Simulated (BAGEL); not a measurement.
**triplet [SiP2H7]+: levels of theory compared**

Aim: a comparison of 3 runs (UHF/STO-3G, ROHF/6-31G*, UHF/6-31G*) of triplet [SiP2H7]+. 

The calculation is run with BAGEL 1.2.2.

2 further runs of the same task are left out: 2 set aside as unsound or not needed.

### Step 1. The molecule

[SiP2H7]+: 10 atoms, total charge +1, spin state triplet. SMILES of the parent species: `P[SiH2][PH3+]`. The shape is that of a GFN2-xTB optimisation. This is one conformer, not always the lowest. That shape belongs to the parent species and isn't relaxed for this state.

Bond lengths: P1–Si2 2.228 Å, Si2–P3 2.393 Å, P1–H4 1.398 Å, P1–H5 1.392 Å, Si2–H6 1.464 Å, Si2–H7 1.468 Å, P3–H8 1.378 Å, P3–H9 1.377 Å, P3–H10 1.378 Å. Some angles: P1–Si2–P3 100.6°, P1–Si2–H6 114.3°, P1–Si2–H7 129.4°, P3–Si2–H6 96.7°, P3–Si2–H7 96.8°, Si2–P1–H4 96.2°, Si2–P1–H5 95.8°, Si2–P3–H8 118.6°, Si2–P3–H9 118.0°, Si2–P3–H10 119.4°.

### Step 2. The energy at UHF/STO-3G (density fitting with qzvpp-jkfit) (run 1)

File hf.json:

```json
{ "bagel": [

{
  "title": "molecule",
  "basis": "sto-3g",
  "df_basis": "qzvpp-jkfit",
  "angstrom": "true",
  "geometry": [
    { "atom": "P", "xyz": [      -1.985420,       0.603520,      -0.454420 ] },
    { "atom": "Si", "xyz": [       0.224600,       0.889190,      -0.444670 ] },
    { "atom": "P", "xyz": [       0.901040,      -0.966280,       0.906020 ] },
    { "atom": "H", "xyz": [      -2.007660,      -0.363920,      -1.463970 ] },
    { "atom": "H", "xyz": [      -2.260090,       1.655730,      -1.323960 ] },
    { "atom": "H", "xyz": [       0.692220,       1.939120,       0.461530 ] },
    { "atom": "H", "xyz": [       1.196460,       0.681670,      -1.525520 ] },
    { "atom": "H", "xyz": [       0.571700,      -2.238580,       0.490310 ] },
    { "atom": "H", "xyz": [       0.426320,      -1.034360,       2.196750 ] },
    { "atom": "H", "xyz": [       2.240830,      -1.166100,       1.157930 ] }
  ]
},

{
  "title": "uhf",
  "charge": 1,
  "nopen": 2
},

{
  "title": "print",
  "file": "orbitals.molden",
  "orbitals": "true"
}

]}
```

Command:

```console
$ BAGEL_NUM_THREADS=1 BAGEL hf.json > hf.out
```

The log of the run:

```text
* using 1 threads per process

  ===============================================================
  ===============================================================

  *** Geometry ***

  { "atom" : "P", "xyz" : [     -3.751900,      1.140488,     -0.858729 ] },
  { "atom" : "Si", "xyz" : [      0.424432,      1.680326,     -0.840305 ] },
  { "atom" : "P", "xyz" : [      1.702719,     -1.826005,      1.712130 ] },
  { "atom" : "H", "xyz" : [     -3.793928,     -0.687709,     -2.766502 ] },
  { "atom" : "H", "xyz" : [     -4.270951,      3.128876,     -2.501922 ] },
  { "atom" : "H", "xyz" : [      1.308106,      3.664406,      0.872165 ] },
  { "atom" : "H", "xyz" : [      2.260982,      1.288170,     -2.882815 ] },
  { "atom" : "H", "xyz" : [      1.080356,     -4.230303,      0.926552 ] },
  { "atom" : "H", "xyz" : [      0.805628,     -1.954657,      4.151256 ] },
  { "atom" : "H", "xyz" : [      4.234555,     -2.203610,      2.188171 ] },

  Number of auxiliary basis functions:      510

  Since a DF basis is specified, we compute 2- and 3-index integrals:
    o Being stored without compression. Storage requirement is 0.005 GB

  Number of basis functions:       34
  Number of electrons      :       51

    * METHOD: MOLECULE                             0.18

  *** Open-shell HF ***

  === Nuclear Repulsion ===
   203.7964674400

      * DIIS with orbital gradients will be used.

  === UHF iteration (sto-3g) ===
      0       -963.06702896          0.01442026           0.06
      1       -963.11400123          0.00388440           0.06
      2       -963.11910689          0.00151631           0.06
      3       -963.12113282          0.00060461           0.06
      4       -963.12205028          0.00045705           0.05
      5       -963.12316542          0.00041023           0.06
      6       -963.12477424          0.00035585           0.06
      7       -963.12577108          0.00028901           0.06
      8       -963.12691055          0.00089848           0.05
      9       -963.12703853          0.00054211           0.06
     10       -963.12711025          0.00030300           0.06
     11       -963.12714409          0.00006663           0.06
     12       -963.12715056          0.00003034           0.06
     13       -963.12715152          0.00000491           0.05
     14       -963.12715161          0.00000197           0.06
     15       -963.12715162          0.00000079           0.06
     16       -963.12715162          0.00000027           0.06
     17       -963.12715162          0.00000009           0.06
     18       -963.12715162          0.00000005           0.06
     19       -963.12715162          0.00000003           0.06
     20       -963.12715162          0.00000001           0.06
     21       -963.12715162          0.00000001           0.06
    * SCF iteration converged.

    * S^2 (UHF) is 2.0197

    * Permanent dipole moment:
           (    0.297053,     0.809867,    -0.655264) a.u.

    * METHOD: UHF                                  1.33

    * METHOD: PRINT                                0.00

  ===============================================================
```

Wall time 1.7 s (1 thread of Arm Neoverse V2, shared host).

### Step 3. The energy at ROHF/6-31G(d) (density fitting with qzvpp-jkfit, spherical functions) (run 2)

File calc.json:

```json
{ "bagel" : [

{
  "title" : "molecule",
  "basis" : "6-31gs.json",
  "df_basis" : "qzvpp-jkfit",
  "angstrom" : true,
  "geometry" : [
    { "atom" : "P", "xyz" : [   -1.985420,    0.603520,   -0.454420 ] },
    { "atom" : "Si", "xyz" : [    0.224600,    0.889190,   -0.444670 ] },
    { "atom" : "P", "xyz" : [    0.901040,   -0.966280,    0.906020 ] },
    { "atom" : "H", "xyz" : [   -2.007660,   -0.363920,   -1.463970 ] },
    { "atom" : "H", "xyz" : [   -2.260090,    1.655730,   -1.323960 ] },
    { "atom" : "H", "xyz" : [    0.692220,    1.939120,    0.461530 ] },
    { "atom" : "H", "xyz" : [    1.196460,    0.681670,   -1.525520 ] },
    { "atom" : "H", "xyz" : [    0.571700,   -2.238580,    0.490310 ] },
    { "atom" : "H", "xyz" : [    0.426320,   -1.034360,    2.196750 ] },
    { "atom" : "H", "xyz" : [    2.240830,   -1.166100,    1.157930 ] }
  ]
},
{
  "title" : "rohf",
  "charge" : 1,
  "nopen" : 2
},
{
  "title" : "print",
  "file" : "orbitals.molden",
  "orbitals" : true
}

]}
```

The basis set 6-31G* is read from a file made from the Basis Set Exchange's data (not shown).

Command:

```console
$ BAGEL_NUM_THREADS=1 BAGEL calc.json > calc.out
```

The log of the run:

```text
* using 1 threads per process

  ===============================================================
  ===============================================================

  *** Geometry ***

  { "atom" : "P", "xyz" : [     -3.751900,      1.140488,     -0.858729 ] },
  { "atom" : "Si", "xyz" : [      0.424432,      1.680326,     -0.840305 ] },
  { "atom" : "P", "xyz" : [      1.702719,     -1.826005,      1.712130 ] },
  { "atom" : "H", "xyz" : [     -3.793928,     -0.687709,     -2.766502 ] },
  { "atom" : "H", "xyz" : [     -4.270951,      3.128876,     -2.501922 ] },
  { "atom" : "H", "xyz" : [      1.308106,      3.664406,      0.872165 ] },
  { "atom" : "H", "xyz" : [      2.260982,      1.288170,     -2.882815 ] },
  { "atom" : "H", "xyz" : [      1.080356,     -4.230303,      0.926552 ] },
  { "atom" : "H", "xyz" : [      0.805628,     -1.954657,      4.151256 ] },
  { "atom" : "H", "xyz" : [      4.234555,     -2.203610,      2.188171 ] },

  Number of auxiliary basis functions:      510

  Since a DF basis is specified, we compute 2- and 3-index integrals:
    o Being stored without compression. Storage requirement is 0.019 GB

  Number of basis functions:       68
  Number of electrons      :       51

    * METHOD: MOLECULE                             0.24

  *** Open-shell HF ***

  === Nuclear Repulsion ===
   203.7964674400

      * DIIS with orbital gradients will be used.

  === ROHF iteration (6-31gs.json) ===
      0       -973.85834032          0.01983394           0.13
      1       -973.94506455          0.00686347           0.13
      2       -973.95786939          0.00270656           0.12
      3       -973.96244219          0.00137200           0.12
      4       -973.96578954          0.00092386           0.12
      5       -973.96893366          0.00079556           0.12
      6       -973.97339677          0.00067727           0.13
      7       -973.97519279          0.00055549           0.12
      8       -973.97790423          0.00043327           0.13
      9       -973.97919683          0.00033109           0.12
     10       -973.97957354          0.00057516           0.13
     11       -973.97965068          0.00010700           0.12
     12       -973.97972961          0.00006334           0.13
     13       -973.97971397          0.00003877           0.12
     14       -973.97971717          0.00002118           0.13
     15       -973.97971579          0.00001095           0.13
     16       -973.97971433          0.00000523           0.13
     17       -973.97971329          0.00000265           0.13
     18       -973.97971293          0.00000113           0.12
     19       -973.97971226          0.00000053           0.13
     20       -973.97971201          0.00000022           0.12
     21       -973.97971190          0.00000008           0.13
     22       -973.97971187          0.00000004           0.13
     23       -973.97971188          0.00000002           0.13
     24       -973.97971188          0.00000002           0.13
     25       -973.97971188          0.00000001           0.13
     26       -973.97971188          0.00000001           0.13
    * SCF iteration converged.

    * S^2 (ROHF) is 2.0000

    * Permanent dipole moment:
           (    0.420386,     0.967916,    -0.669247) a.u.

    * METHOD: ROHF                                 3.55

    * METHOD: PRINT                                0.01

  ===============================================================
```

It took 4.2 s on 1 thread of Arm Neoverse V2, shared host; peak memory 0.1 GiB.

### Step 4. The energy at UHF/6-31G(d) (density fitting with qzvpp-jkfit, spherical functions) (run 3)

File job.json:

```json
{ "bagel": [

{
  "title": "molecule",
  "basis": "6-31gs.json",
  "df_basis": "qzvpp-jkfit",
  "angstrom": true,
  "geometry": [
    { "atom": "P", "xyz": [      -1.985420,       0.603520,      -0.454420 ] },
    { "atom": "Si", "xyz": [       0.224600,       0.889190,      -0.444670 ] },
    { "atom": "P", "xyz": [       0.901040,      -0.966280,       0.906020 ] },
    { "atom": "H", "xyz": [      -2.007660,      -0.363920,      -1.463970 ] },
    { "atom": "H", "xyz": [      -2.260090,       1.655730,      -1.323960 ] },
    { "atom": "H", "xyz": [       0.692220,       1.939120,       0.461530 ] },
    { "atom": "H", "xyz": [       1.196460,       0.681670,      -1.525520 ] },
    { "atom": "H", "xyz": [       0.571700,      -2.238580,       0.490310 ] },
    { "atom": "H", "xyz": [       0.426320,      -1.034360,       2.196750 ] },
    { "atom": "H", "xyz": [       2.240830,      -1.166100,       1.157930 ] }
  ]
},

{ "title": "uhf", "charge": 1, "nopen": 2 },

{ "title": "print", "file": "orbitals.molden", "orbitals": true }

]}
```

The basis set 6-31G* is read from a file made from the Basis Set Exchange's data (not shown).

Command:

```console
$ BAGEL_NUM_THREADS=1 BAGEL job.json > job.out
```

The log of the run:

```text
* using 1 threads per process

  ===============================================================
  ===============================================================

  *** Geometry ***

  { "atom" : "P", "xyz" : [     -3.751900,      1.140488,     -0.858729 ] },
  { "atom" : "Si", "xyz" : [      0.424432,      1.680326,     -0.840305 ] },
  { "atom" : "P", "xyz" : [      1.702719,     -1.826005,      1.712130 ] },
  { "atom" : "H", "xyz" : [     -3.793928,     -0.687709,     -2.766502 ] },
  { "atom" : "H", "xyz" : [     -4.270951,      3.128876,     -2.501922 ] },
  { "atom" : "H", "xyz" : [      1.308106,      3.664406,      0.872165 ] },
  { "atom" : "H", "xyz" : [      2.260982,      1.288170,     -2.882815 ] },
  { "atom" : "H", "xyz" : [      1.080356,     -4.230303,      0.926552 ] },
  { "atom" : "H", "xyz" : [      0.805628,     -1.954657,      4.151256 ] },
  { "atom" : "H", "xyz" : [      4.234555,     -2.203610,      2.188171 ] },

  Number of auxiliary basis functions:      510

  Since a DF basis is specified, we compute 2- and 3-index integrals:
    o Being stored without compression. Storage requirement is 0.019 GB

  Number of basis functions:       68
  Number of electrons      :       51

    * METHOD: MOLECULE                             0.24

  *** Open-shell HF ***

  === Nuclear Repulsion ===
   203.7964674400

      * DIIS with orbital gradients will be used.

  === UHF iteration (6-31gs.json) ===
      0       -973.85834032          0.01983394           0.14
      1       -973.94993657          0.00673790           0.13
      2       -973.96255473          0.00254319           0.12
      3       -973.96681509          0.00124266           0.12
      4       -973.96981997          0.00079472           0.12
      5       -973.97269631          0.00066251           0.12
      6       -973.97625217          0.00059743           0.12
      7       -973.97752623          0.00053954           0.12
      8       -973.98182915          0.00057587           0.12
      9       -973.98097230          0.00053053           0.12
     10       -973.98342914          0.00053124           0.12
     11       -973.98352630          0.00023175           0.12
     12       -973.98415431          0.00011343           0.13
     13       -973.98424530          0.00008420           0.12
     14       -973.98426267          0.00004700           0.12
     15       -973.98426665          0.00001812           0.12
     16       -973.98426711          0.00000666           0.12
     17       -973.98426717          0.00000424           0.12
     18       -973.98426725          0.00000305           0.13
     19       -973.98426733          0.00000185           0.12
     20       -973.98426736          0.00000113           0.12
     21       -973.98426737          0.00000055           0.12
     22       -973.98426738          0.00000029           0.12
     23       -973.98426738          0.00000017           0.12
     24       -973.98426738          0.00000010           0.12
     25       -973.98426738          0.00000005           0.13
     26       -973.98426738          0.00000003           0.13
     27       -973.98426738          0.00000001           0.12
     28       -973.98426738          0.00000001           0.12
     29       -973.98426738          0.00000001           0.12
    * SCF iteration converged.

    * S^2 (UHF) is 2.0187

    * Permanent dipole moment:
           (    0.335874,     0.938474,    -0.671912) a.u.

    * METHOD: UHF                                  3.85

    * METHOD: PRINT                                0.01

  ===============================================================
```

Wall time 4.5 s (1 thread of Arm Neoverse V2, shared host); peak memory 0.1 GiB.

### Step 5. Overview of the runs

```
run                                                                level  energy (Eh)   ⟨S²⟩  wall time
  1                        UHF/STO-3G (density fitting with qzvpp-jkfit)  -963.127152  2.020      1.7 s
  2  ROHF/6-31G* (density fitting with qzvpp-jkfit, spherical functions)  -973.979712  2.000      4.2 s
  3   UHF/6-31G* (density fitting with qzvpp-jkfit, spherical functions)  -973.984267  2.019      4.5 s
```

### Step 6. Outcome

```
           quantity          value
run 3: total energy  -973.98427 Eh
        run 3: ⟨S²⟩          2.019
```

In words: In run 1 the basis is minimal, so the values are rough. All runs together took 10 s, the longest 4.5 s.
